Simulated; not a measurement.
Molecular dynamics of BH₆N

The input (input.yaml):

```yaml
crystal:
  periodic: [false, false, false]
  atoms:
    - { symbol: B, position_ang: [0.022695, -0.354543, 0.116349] }
    - { symbol: H, position_ang: [-0.214752, 0.325765, 1.295485] }
    - { symbol: H, position_ang: [1.066245, 0.1338, -0.257329] }
    - { symbol: H, position_ang: [-0.991455, -0.133305, -0.507555] }
    - { symbol: "N", position_ang: [0.122311, -1.801031, 0.709373] }
    - { symbol: H, position_ang: [-0.600059, -2.460849, 0.448978] }
    - { symbol: H, position_ang: [1.040975, -2.226654, 0.729284] }
    - { symbol: H, position_ang: [-0.130161, -0.646785, 1.462815] }
basis:
  gaussian: { orbitals: def2-SVP }
hamiltonian:
  xc: pbe0
md:
  timestep: 0.5
  n_steps: 200
  ensemble: nve
  temperature: 100.0
  initial_velocities: maxwell_boltzmann
  seed: 10601
```

Launched with:

```bash
$ dft run input.yaml --threads 1 --pin off --max-ram 2048MiB --backend cpu --events-out ev --progress --plain --runs-dir out
```

It starts at the highest image of a converged band, a first-order saddle point between two minima.

Output, in part (one step line in 3, the closing report, with atoms numbered from 0):

```
md step     0: t =     0.00 fs  T =   100.0 K  F+E_penalty+E_count = -2258.04883579 eV  E_kin = 0.077556 eV  conserved = -2257.97127980 eV  (21 SCF iters)
md step     3: t =     1.50 fs  T =    66.6 K  F+E_penalty+E_count = -2258.02237556 eV  E_kin = 0.051682 eV  conserved = -2257.97069313 eV  (23 SCF iters)
md step     6: t =     3.00 fs  T =    43.3 K  F+E_penalty+E_count = -2258.00409806 eV  E_kin = 0.033609 eV  conserved = -2257.97048898 eV  (20 SCF iters)
md step     9: t =     4.50 fs  T =    61.4 K  F+E_penalty+E_count = -2258.01863236 eV  E_kin = 0.047590 eV  conserved = -2257.97104199 eV  (23 SCF iters)
md step    12: t =     6.00 fs  T =    50.2 K  F+E_penalty+E_count = -2258.00967687 eV  E_kin = 0.038912 eV  conserved = -2257.97076506 eV  (22 SCF iters)
md step    15: t =     7.50 fs  T =    46.3 K  F+E_penalty+E_count = -2258.00650620 eV  E_kin = 0.035924 eV  conserved = -2257.97058248 eV  (23 SCF iters)
md step    18: t =     9.00 fs  T =    69.1 K  F+E_penalty+E_count = -2258.02473431 eV  E_kin = 0.053572 eV  conserved = -2257.97116202 eV  (22 SCF iters)
md step    21: t =    10.50 fs  T =    49.6 K  F+E_penalty+E_count = -2258.00909557 eV  E_kin = 0.038464 eV  conserved = -2257.97063196 eV  (23 SCF iters)
md step    24: t =    12.00 fs  T =    55.7 K  F+E_penalty+E_count = -2258.01358813 eV  E_kin = 0.043167 eV  conserved = -2257.97042152 eV  (21 SCF iters)
md step    27: t =    13.50 fs  T =   116.4 K  F+E_penalty+E_count = -2258.06137467 eV  E_kin = 0.090300 eV  conserved = -2257.97107466 eV  (23 SCF iters)
md step    30: t =    15.00 fs  T =   145.6 K  F+E_penalty+E_count = -2258.08373635 eV  E_kin = 0.112923 eV  conserved = -2257.97081302 eV  (22 SCF iters)
md step    33: t =    16.50 fs  T =   184.4 K  F+E_penalty+E_count = -2258.11325435 eV  E_kin = 0.143011 eV  conserved = -2257.97024293 eV  (22 SCF iters)
md step    36: t =    18.00 fs  T =   306.3 K  F+E_penalty+E_count = -2258.20847648 eV  E_kin = 0.237529 eV  conserved = -2257.97094752 eV  (22 SCF iters)
md step    39: t =    19.50 fs  T =   420.9 K  F+E_penalty+E_count = -2258.29756548 eV  E_kin = 0.326450 eV  conserved = -2257.97111589 eV  (22 SCF iters)
md step    42: t =    21.00 fs  T =   514.1 K  F+E_penalty+E_count = -2258.36912302 eV  E_kin = 0.398739 eV  conserved = -2257.97038372 eV  (22 SCF iters)
md step    45: t =    22.50 fs  T =   694.5 K  F+E_penalty+E_count = -2258.50969874 eV  E_kin = 0.538641 eV  conserved = -2257.97105786 eV  (22 SCF iters)
md step    48: t =    24.00 fs  T =   869.1 K  F+E_penalty+E_count = -2258.64555021 eV  E_kin = 0.674044 eV  conserved = -2257.97150621 eV  (22 SCF iters)
md step    51: t =    25.50 fs  T =   985.0 K  F+E_penalty+E_count = -2258.73421359 eV  E_kin = 0.763921 eV  conserved = -2257.97029242 eV  (21 SCF iters)
md step    54: t =    27.00 fs  T =  1181.9 K  F+E_penalty+E_count = -2258.88819418 eV  E_kin = 0.916647 eV  conserved = -2257.97154755 eV  (22 SCF iters)
md step    57: t =    28.50 fs  T =  1309.4 K  F+E_penalty+E_count = -2258.98688765 eV  E_kin = 1.015514 eV  conserved = -2257.97137330 eV  (22 SCF iters)
md step    60: t =    30.00 fs  T =  1398.4 K  F+E_penalty+E_count = -2259.05511537 eV  E_kin = 1.084522 eV  conserved = -2257.97059356 eV  (22 SCF iters)
md step    63: t =    31.50 fs  T =  1536.1 K  F+E_penalty+E_count = -2259.16314000 eV  E_kin = 1.191353 eV  conserved = -2257.97178716 eV  (22 SCF iters)
md step    66: t =    33.00 fs  T =  1584.9 K  F+E_penalty+E_count = -2259.20011739 eV  E_kin = 1.229193 eV  conserved = -2257.97092439 eV  (22 SCF iters)
md step    69: t =    34.50 fs  T =  1647.3 K  F+E_penalty+E_count = -2259.24849851 eV  E_kin = 1.277601 eV  conserved = -2257.97089800 eV  (22 SCF iters)
md step    72: t =    36.00 fs  T =  1722.0 K  F+E_penalty+E_count = -2259.30704153 eV  E_kin = 1.335487 eV  conserved = -2257.97155424 eV  (22 SCF iters)
md step    75: t =    37.50 fs  T =  1739.3 K  F+E_penalty+E_count = -2259.31993195 eV  E_kin = 1.348921 eV  conserved = -2257.97101074 eV  (22 SCF iters)
md step    78: t =    39.00 fs  T =  1744.5 K  F+E_penalty+E_count = -2259.32430721 eV  E_kin = 1.352945 eV  conserved = -2257.97136233 eV  (22 SCF iters)
md step    81: t =    40.50 fs  T =  1721.5 K  F+E_penalty+E_count = -2259.30586399 eV  E_kin = 1.335114 eV  conserved = -2257.97074965 eV  (22 SCF iters)
md step    84: t =    42.00 fs  T =  1733.1 K  F+E_penalty+E_count = -2259.31560647 eV  E_kin = 1.344159 eV  conserved = -2257.97144784 eV  (22 SCF iters)
md step    87: t =    43.50 fs  T =  1694.6 K  F+E_penalty+E_count = -2259.28529020 eV  E_kin = 1.314282 eV  conserved = -2257.97100853 eV  (22 SCF iters)
md step    90: t =    45.00 fs  T =  1667.2 K  F+E_penalty+E_count = -2259.26371822 eV  E_kin = 1.293038 eV  conserved = -2257.97068056 eV  (22 SCF iters)
md step    93: t =    46.50 fs  T =  1674.0 K  F+E_penalty+E_count = -2259.26991773 eV  E_kin = 1.298262 eV  conserved = -2257.97165557 eV  (22 SCF iters)
md step    96: t =    48.00 fs  T =  1614.0 K  F+E_penalty+E_count = -2259.22213798 eV  E_kin = 1.251751 eV  conserved = -2257.97038704 eV  (22 SCF iters)
md step    99: t =    49.50 fs  T =  1635.8 K  F+E_penalty+E_count = -2259.23979321 eV  E_kin = 1.268675 eV  conserved = -2257.97111829 eV  (21 SCF iters)
md step   102: t =    51.00 fs  T =  1642.4 K  F+E_penalty+E_count = -2259.24552577 eV  E_kin = 1.273811 eV  conserved = -2257.97171458 eV  (22 SCF iters)
md step   105: t =    52.50 fs  T =  1576.2 K  F+E_penalty+E_count = -2259.19273394 eV  E_kin = 1.222464 eV  conserved = -2257.97027012 eV  (22 SCF iters)
md step   108: t =    54.00 fs  T =  1592.4 K  F+E_penalty+E_count = -2259.20642538 eV  E_kin = 1.235008 eV  conserved = -2257.97141723 eV  (22 SCF iters)
md step   111: t =    55.50 fs  T =  1581.7 K  F+E_penalty+E_count = -2259.19753194 eV  E_kin = 1.226727 eV  conserved = -2257.97080527 eV  (22 SCF iters)
md step   114: t =    57.00 fs  T =  1604.1 K  F+E_penalty+E_count = -2259.21482372 eV  E_kin = 1.244096 eV  conserved = -2257.97072806 eV  (22 SCF iters)
md step   117: t =    58.50 fs  T =  1672.0 K  F+E_penalty+E_count = -2259.26799856 eV  E_kin = 1.296756 eV  conserved = -2257.97124265 eV  (22 SCF iters)
md step   120: t =    60.00 fs  T =  1733.0 K  F+E_penalty+E_count = -2259.31490003 eV  E_kin = 1.344077 eV  conserved = -2257.97082329 eV  (21 SCF iters)
md step   123: t =    61.50 fs  T =  1799.7 K  F+E_penalty+E_count = -2259.36747905 eV  E_kin = 1.395813 eV  conserved = -2257.97166578 eV  (22 SCF iters)
md step   126: t =    63.00 fs  T =  1786.1 K  F+E_penalty+E_count = -2259.35620397 eV  E_kin = 1.385240 eV  conserved = -2257.97096426 eV  (22 SCF iters)
md step   129: t =    64.50 fs  T =  1764.7 K  F+E_penalty+E_count = -2259.34001469 eV  E_kin = 1.368661 eV  conserved = -2257.97135395 eV  (22 SCF iters)
md step   132: t =    66.00 fs  T =  1697.7 K  F+E_penalty+E_count = -2259.28793476 eV  E_kin = 1.316655 eV  conserved = -2257.97127950 eV  (22 SCF iters)
md step   135: t =    67.50 fs  T =  1626.4 K  F+E_penalty+E_count = -2259.23157830 eV  E_kin = 1.261395 eV  conserved = -2257.97018288 eV  (22 SCF iters)
md step   138: t =    69.00 fs  T =  1659.4 K  F+E_penalty+E_count = -2259.25862640 eV  E_kin = 1.286932 eV  conserved = -2257.97169485 eV  (22 SCF iters)
md step   141: t =    70.50 fs  T =  1637.5 K  F+E_penalty+E_count = -2259.24059242 eV  E_kin = 1.270008 eV  conserved = -2257.97058394 eV  (22 SCF iters)
md step   144: t =    72.00 fs  T =  1677.0 K  F+E_penalty+E_count = -2259.27135659 eV  E_kin = 1.300620 eV  conserved = -2257.97073612 eV  (22 SCF iters)
md step   147: t =    73.50 fs  T =  1753.1 K  F+E_penalty+E_count = -2259.33159699 eV  E_kin = 1.359640 eV  conserved = -2257.97195663 eV  (22 SCF iters)
md step   150: t =    75.00 fs  T =  1724.7 K  F+E_penalty+E_count = -2259.30832527 eV  E_kin = 1.337636 eV  conserved = -2257.97068899 eV  (22 SCF iters)
md step   153: t =    76.50 fs  T =  1713.6 K  F+E_penalty+E_count = -2259.30058059 eV  E_kin = 1.329015 eV  conserved = -2257.97156556 eV  (22 SCF iters)
md step   156: t =    78.00 fs  T =  1648.6 K  F+E_penalty+E_count = -2259.24966665 eV  E_kin = 1.278559 eV  conserved = -2257.97110807 eV  (22 SCF iters)
md step   159: t =    79.50 fs  T =  1575.7 K  F+E_penalty+E_count = -2259.19279464 eV  E_kin = 1.222054 eV  conserved = -2257.97074091 eV  (21 SCF iters)
md step   162: t =    81.00 fs  T =  1551.1 K  F+E_penalty+E_count = -2259.17413936 eV  E_kin = 1.202993 eV  conserved = -2257.97114656 eV  (22 SCF iters)
md step   165: t =    82.50 fs  T =  1543.5 K  F+E_penalty+E_count = -2259.16770898 eV  E_kin = 1.197114 eV  conserved = -2257.97059494 eV  (22 SCF iters)
md step   168: t =    84.00 fs  T =  1586.7 K  F+E_penalty+E_count = -2259.20201921 eV  E_kin = 1.230586 eV  conserved = -2257.97143368 eV  (22 SCF iters)
md step   171: t =    85.50 fs  T =  1607.9 K  F+E_penalty+E_count = -2259.21762738 eV  E_kin = 1.247059 eV  conserved = -2257.97056793 eV  (22 SCF iters)
md step   174: t =    87.00 fs  T =  1694.8 K  F+E_penalty+E_count = -2259.28559463 eV  E_kin = 1.314452 eV  conserved = -2257.97114249 eV  (22 SCF iters)
md step   177: t =    88.50 fs  T =  1763.5 K  F+E_penalty+E_count = -2259.33970627 eV  E_kin = 1.367704 eV  conserved = -2257.97200205 eV  (22 SCF iters)
md step   180: t =    90.00 fs  T =  1720.6 K  F+E_penalty+E_count = -2259.30475516 eV  E_kin = 1.334415 eV  conserved = -2257.97034065 eV  (22 SCF iters)
md step   183: t =    91.50 fs  T =  1743.3 K  F+E_penalty+E_count = -2259.32367149 eV  E_kin = 1.352001 eV  conserved = -2257.97167052 eV  (22 SCF iters)
md step   186: t =    93.00 fs  T =  1710.7 K  F+E_penalty+E_count = -2259.29779492 eV  E_kin = 1.326725 eV  conserved = -2257.97106950 eV  (22 SCF iters)
md step   189: t =    94.50 fs  T =  1682.7 K  F+E_penalty+E_count = -2259.27560185 eV  E_kin = 1.305040 eV  conserved = -2257.97056229 eV  (22 SCF iters)
md step   192: t =    96.00 fs  T =  1725.5 K  F+E_penalty+E_count = -2259.30993262 eV  E_kin = 1.338239 eV  conserved = -2257.97169395 eV  (22 SCF iters)
md step   195: t =    97.50 fs  T =  1709.5 K  F+E_penalty+E_count = -2259.29649179 eV  E_kin = 1.325824 eV  conserved = -2257.97066739 eV  (21 SCF iters)
md step   198: t =    99.00 fs  T =  1728.5 K  F+E_penalty+E_count = -2259.31178049 eV  E_kin = 1.340535 eV  conserved = -2257.97124521 eV  (22 SCF iters)
md step   200: t =   100.00 fs  T =  1740.1 K  F+E_penalty+E_count = -2259.32099176 eV  E_kin = 1.349549 eV  conserved = -2257.97144228 eV  (21 SCF iters)
Total energy: -2259.32102398 eV, -83.0285162086 hartree
Atom 0 at     0.123578    -0.874138    -0.129651 Å, force     0.161147    -0.719209     0.497945 eV/Å
Atom 1 at    -1.312845     5.812796     5.919151 Å, force    -0.080916     0.508586    -0.264425 eV/Å
Atom 2 at     1.196396    -0.370031    -0.263161 Å, force     0.146274     0.680013    -0.230229 eV/Å
Atom 3 at    -0.972932    -0.377463    -0.179639 Å, force     0.031613     0.219431    -0.362252 eV/Å
Atom 4 at     0.205901    -2.212021     0.252132 Å, force     0.057432     1.064119    -0.114630 eV/Å
Atom 5 at    -0.620674    -2.694436     0.507231 Å, force    -0.763461    -0.809351     0.326340 eV/Å
Atom 6 at     1.058998    -2.591764     0.616123 Å, force     0.367003    -0.435040    -0.117196 eV/Å
Atom 7 at    -1.421586     6.496152     5.563874 Å, force     0.080908    -0.508549     0.264447 eV/Å
Dipole moment:     0.008183    -0.371412     0.207176 e Å
```

The run went to its last step. The conserved energy stayed within 0.14 meV per atom of its start (net change -0.02 meV per atom), so the integration is sound. The kinetic energy rose, since the run started high on the potential surface and went downhill. It ends in pieces (BH4N + H2), so much of that is their flight and rotation, not heat. A run of 0.1 ps of so small a system gives no equilibrium averages. The orbitals stay closed-shell, which can raise the energy where a bond breaks towards radicals; this wasn't checked here.

Between its relaxed ends the band would form H2–H8 and break B1–H2, N5–H8. These pairs go: H2–H8 0.99 → 0.78 Å, B1–H2 1.38 → 9.13 Å, N5–H8 1.40 → 10.33 Å. In the last frame they stand as after the step (other bonds may differ from the relaxed reactants and products). Also parted: B1–H8 1.39 → 9.44 Å. It ends as BH4N + H2. Pairs count as bonded within 1.25 times the sum of covalent radii (0.12 Å more for H–H).

Last frame:

```xyz
8
Properties=species:S:1:pos:R:3
B 0.124 -0.874 -0.130
H -1.313 5.813 5.919
H 1.196 -0.370 -0.263
H -0.973 -0.378 -0.180
N 0.206 -2.212 0.252
H -0.621 -2.694 0.507
H 1.059 -2.592 0.616
H -1.422 6.496 5.564
```

The run took 3.7 min on 1 thread of Arm Neoverse V1, with other jobs on the host, peak memory 0.086 GiB.
